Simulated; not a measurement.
Input for the program: R-CCSD(T)/aug-cc-pV(D+d)Z on H2O (SMILES O) with ghost functions, monomers drawn apart or pushed together. Files ending in .json are basis or fitting sets from the Basis Set Exchange.

Input:
```yaml
crystal:
  periodic: [false, false, false]
  atoms:
    - {symbol: O, position_ang: [0.25536175, -0.53033593, 0.32901628]}
    - {symbol: H, position_ang: [-0.44668994, -0.95934262, -0.17215458]}
    - {symbol: H, position_ang: [0.69917444, 0.06262352, -0.28711103]}
basis:
  gaussian:
    orbitals: aug-cc-pV_D+d_Z.json
    ghost_atoms:
      - {symbol: O, position_ang: [-0.72297550, 0.90205543, 3.39639481]}
      - {symbol: Si, position_ang: [-0.12676284, 0.39568528, 4.83930669]}
      - {symbol: H, position_ang: [-0.41084550, 0.46518934, 2.58569306]}
      - {symbol: H, position_ang: [-0.42644322, -1.03651278, 5.10185312]}
      - {symbol: H, position_ang: [-0.77406158, 1.22244292, 5.88074661]}
      - {symbol: H, position_ang: [1.34706721, 0.56656604, 4.93184721]}
magnetization: {spin_polarized: false}
correlation: {method: ccsd_t, electrons: outside_noble_gas}
scf: {lower_state_search: off}
```

What total energy does the run end on?

-76.2743 hartree (reference determinant -76.0411, T1 diagnostic 0.012).

How many basis functions does it have, and what does it roughly cost on one machine?

132 functions; very roughly 8 core-seconds.
